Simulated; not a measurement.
Isolated molecules relaxed with PBE0-D4/def2-TZVP; ΔE leaves out vibrations. CCSD(T)/CBS adds triple-zeta CCSD(T) − MP2 to the extrapolated MP2 energy (def2 sets, frozen cores). Functionals use def2-TZVPP. HSE06 is defined as in plane-wave codes. Each species was taken in one conformer, which may not be the lowest.

Reaction (substitution at a C–C bond): `C/C(F)=C/CF` + `CCN` → `CCNCF` + `C=C(C)F`

(1) Is it downhill or uphill in electronic energy at CCSD(T)/CBS, and by how much? (Best estimate.)

(2) What do these levels give: BLYP-D4, r2SCAN-D4, r2SCANh-D4, BHLYP-D4, BLYP, r2SCAN, PBE0, HSE06, MP2/def2-SVP, SCS-MP2/def2-QZVPP, HF/CBS(def2), MP2/CBS(def2)? (Best estimate.)

Largest T1 diagnostic among the species: 0.011.

Results:

(1) The calculation gave: Downhill: ΔE = -0.05 eV.

(2) The calculation gave: BLYP-D4 -0.09, r2SCAN-D4 -0.07, r2SCANh-D4 -0.07, BHLYP-D4 -0.07, BLYP -0.06, r2SCAN -0.07, PBE0 -0.04, HSE06 -0.04, MP2/def2-SVP -0.10, SCS-MP2/def2-QZVPP -0.05, HF/CBS(def2) -0.05, MP2/CBS(def2) -0.05 eV.

At CCSD(T), def2-SVP lies −0.05 eV from the extrapolated value and def2-TZVPP −0.01 eV. Leaving LDA and LC-ωPBE aside and taking each functional with its dispersion term where it has one, the values, not all of them listed here, spread over 0.06 eV, from CAM-B3LYP-D4 to B97M-V. LDA lies −0.06 eV from PBE without D4.

Wall times of runs on species here (9 to 13 atoms): BLYP-D4/def2-TZVPP single point (4 runs), 0.95 to 2.1 s each; PBE0-D4/def2-TZVPP single point (4 runs), 1.2 to 3.1 s each; B97M-V/def2-TZVPP single point (4 runs), 3.3 to 10 s each; CCSD(T)/def2-TZVPP single point (4 runs), 19 s to 5.3 min each. They ran on 2 to 4 threads of Arm Neoverse V1 (where recorded). Some hosts were shared with other jobs. The program was a development build.
